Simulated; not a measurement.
One 2-atom cell of rock-salt MgO (6×6×6 k mesh) on different hardware, wall time of one geometry. Timed on an otherwise idle machine. Each time is one whole self-consistent calculation from the program's own starting density. EXX+RPA@PBE is a PBE calculation plus the response (150 empty bands, response cutoff 100, 130, 160, 200 eV, norm-conserving potentials). G0W0@PBE is a PBE calculation plus the response (150 empty bands, response cutoff 200 eV). Runs that were refused, crashed or met a hardware fault are not listed.

```tsv
level	1 x GB200 with 34 host threads	1 x GB300 with 34 host threads	4 x GB200 with 142 host threads	4 x GB200 with 72 host threads	72 threads on Grace (Neoverse V2), one socket	8 threads on AMD EPYC 9R45	94 threads on AMD EPYC 9R45
EXX+RPA@PBE	5.1 s	5.8 s	–	6.5 s	9.1 s	9.5 s	9.6 s
G0W0@PBE	2.6 s	3.3 s	9.0 s	–	3.1 s	3.1 s	3.6 s
```
